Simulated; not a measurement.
A run for the program: FCI/cc-pVTZ on Li2, a point of a bond scan (R = 4.083 Å).

Input:
```yaml
crystal:
  periodic: [false, false, false]
  atoms:
    - {symbol: Li, position_ang: [-0.00000000, -0.00000000, -1.36104515]}
    - {symbol: Li, position_ang: [0.00000000, 0.00000000, 2.72209030]}
basis:
  gaussian:
    orbitals: cc-pVTZ
magnetization: {spin_polarized: false}
correlation: {method: fci, electrons: outside_noble_gas}
```

Output:

```
WARN dft: RAYON_NUM_THREADS=2 ignored (pool sized by the plan → 2); use --threads N
Functional definition: HF
integrals: 0.04 GiB planned
652 factors; integrals over basis functions are off by at most 1.6e-7 eV
mean field: 0.09 GiB planned
mean field evaluation 1: about -404.0689 eV, gradient 1.2e0 eV
mean field evaluation 2: about -404.0685 eV, gradient 1.2e0 eV
mean field evaluation 4: about -404.0905 eV, gradient 4.8e-2 eV
mean field evaluation 8: about -404.0906 eV, gradient 3.8e-7 eV
mean field -404.09057262 eV, -14.8500546412 hartree, gradient 7.3e-6 eV, S^2 0.000000; 0 other end points of the search recorded, 0 dependent functions left out; unrestricted orbitals would lower it
2 core orbitals not correlated
reference -404.09057262 eV, -14.8500546412 hartree; 1, 1 occupied and 57, 57 virtual orbitals, 652 factors
configuration interaction: 0.23 GiB planned
state -404.96405259 eV, -14.8821544382 hartree
Total energy: -404.96405259 eV, -14.8821544382 hartree
```

The calculation finished and met its thresholds.

Cost: about 2.8 core-seconds (a rough figure).
